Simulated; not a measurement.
Input file for the program: R-CCSD(T)/aug-cc-pV(D+d)Z on CH2O (SMILES C=O) with ghost functions, monomers drawn apart or pushed together. Files ending in .json are basis or fitting sets from the Basis Set Exchange.

Input:
```yaml
crystal:
  periodic: [false, false, false]
  atoms:
    - {symbol: C, position_ang: [0.26944138, -0.48795382, 0.03556036]}
    - {symbol: O, position_ang: [-0.75616649, -0.43795135, 0.66527454]}
    - {symbol: H, position_ang: [0.28103931, -0.83152299, -1.01292751]}
    - {symbol: H, position_ang: [1.23531981, -0.19306140, 0.47969354]}
basis:
  gaussian:
    orbitals: aug-cc-pV_D+d_Z.json
    ghost_atoms:
      - {symbol: O, position_ang: [0.29502379, 0.57722703, 3.35923447]}
      - {symbol: Si, position_ang: [0.08888748, -0.05760016, 4.86166783]}
      - {symbol: H, position_ang: [-0.26804528, 0.26240154, 2.63265062]}
      - {symbol: H, position_ang: [-1.26575702, 0.21602298, 5.40503236]}
      - {symbol: H, position_ang: [1.10226764, 0.57924298, 5.72929589]}
      - {symbol: H, position_ang: [0.29098995, -1.53005575, 4.87398684]}
magnetization: {spin_polarized: false}
correlation: {method: ccsd_t, electrons: outside_noble_gas}
scf: {lower_state_search: off}
```

Question: Give the final energy of this run.

Answer: -114.2453 hartree (reference determinant -113.8856, T1 diagnostic 0.016).

Question: How many basis functions does it have, and what does it roughly cost on one machine?

Answer: 155 functions; about 40 core-seconds (a rough figure).
